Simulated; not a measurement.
A run for the program: R-PBE0/def2-TZVPPD on CH2F2 (SMILES FCF) with ghost functions, monomers drawn apart or pushed together. Files ending in .json are basis or fitting sets from the Basis Set Exchange.

Input:
```yaml
crystal:
  periodic: [false, false, false]
  atoms:
    - {symbol: F, position_ang: [0.02928137, -1.16250809, 4.27585962]}
    - {symbol: C, position_ang: [0.28431976, 0.15107810, 4.55823527]}
    - {symbol: F, position_ang: [0.32615735, 0.29214392, 5.91324856]}
    - {symbol: H, position_ang: [-0.52999009, 0.75620155, 4.16204827]}
    - {symbol: H, position_ang: [1.25614298, 0.41363171, 4.14252957]}
basis:
  gaussian:
    orbitals: def2-TZVPPD.json
    ghost_atoms:
      - {symbol: C, position_ang: [0.08672985, -0.71236164, -0.22889416]}
      - {symbol: F, position_ang: [0.32033012, 0.51066980, 0.40338687]}
      - {symbol: H, position_ang: [-0.02825051, -1.47859878, 0.53634464]}
      - {symbol: H, position_ang: [-0.82289845, -0.62502595, -0.82320302]}
      - {symbol: H, position_ang: [0.93838050, -0.93642624, -0.87133675]}
hamiltonian:
  xc: {name: PBE0}
scf: {lower_state_search: off}
```

The log:

```
WARN dft: RAYON_NUM_THREADS=1 ignored (pool sized by the plan → 1); use --threads N
Functional definition: PBE0
these checks for a lower state are left out or cut short: stability, starts, cluster_reference, orbital_swaps, neighbouring_geometries, increment
integrals: 0.17 GiB planned
1190 factors; their error is unknown
mean field: 1.47 GiB planned
mean field evaluation 1: about -6498.4432 eV, gradient 2.8e1 eV
mean field evaluation 2: about -6498.1712 eV, gradient 3.3e1 eV
mean field evaluation 4: about -6499.6106 eV, gradient 1.2e0 eV
mean field evaluation 8: about -6499.6216 eV, gradient 4.2e-1 eV
mean field evaluation 16: about -6499.6217 eV, gradient 5.3e-6 eV
mean field -6499.62172625 eV, -238.8566928377 hartree, gradient 5.3e-6 eV, S^2 0.000000; 0 other end points of the search recorded, 0 dependent functions left out
reference -6499.62176011 eV, -238.8566940820 hartree; 13, 13 occupied and 266, 266 virtual orbitals, 1190 factors
Total energy: -6499.62176011 eV, -238.8566940820 hartree
Checks for a lower state left out: stability, starts, cluster_reference, orbital_swaps, neighbouring_geometries, increment
```

Self-consistency was reached.

Cost: around 5 core-seconds (rough).
